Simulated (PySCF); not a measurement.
Gas-phase reaction: 2 CH3SiF3 + 2 Si2H5 ⇌ 2 SiF2 + 2 Si2H6 + CH3CHF2

Energies from PySCF, thermal terms from the rigid-rotor harmonic-oscillator model, ideal gas at 1 bar. † marks an energy on the PBE0/def2-TZVP geometry and frequencies; other levels use their own. MP2 and CCSD(T) freeze the core. 6-31G* has spherical d functions here. Open shells (unrestricted): Si2H5 (multiplicity 2); the rest are closed-shell singlets. B3LYP is the form with VWN-RPA correlation. Si2H5: computed as isolated molecules; such fragments, hydroxides, amides, oligomers or adducts are transient or little studied in the gas. MP2 isn't extrapolated to the basis-set limit; its ΔH°(298 K) is 453.7 kJ in def2-SVP and 516.4 kJ in def2-TZVPP. CCSD(T) isn't extrapolated to the basis-set limit; its ΔH°(298 K) is 403.2 kJ in def2-SVP and 478.6 kJ in def2-TZVPP. The harmonic model lacks anharmonicity and excited electronic states, which grow with temperature; levels with a mode under 35 cm⁻¹ are left out. Internal rotation in CH3SiF3, Si2H5, Si2H6, CH3CHF2 is treated as a harmonic vibration of one conformer, which makes the entropy rough.

| level | ΔE electronic, kJ | ΔH°(298 K), kJ | ΔS°(298 K), J/K | ΔG°(1400 K), kJ |
|---|---|---|---|---|
| B3LYP/6-31G* | 436 | 426 | 128 | 268 |
| CCSD(T)/def2-TZVPP† | 489 | 479 | 128 | 320 |
| MP2/def2-SVP† | 464 | 454 | 128 | 295 |
| MP2/def2-TZVPP† | 527 | 516 | 128 | 357 |
| PBE0/def2-SVP† | 437 | 427 | 128 | 268 |
| PBE0/def2-TZVP | 493 | 483 | 128 | 324 |
| r2SCAN/def2-TZVP† | 542 | 531 | 128 | 372 |
ΔH° is lowest at B3LYP/6-31G* and highest at r2SCAN/def2-TZVP†. No reference value is set beside these.
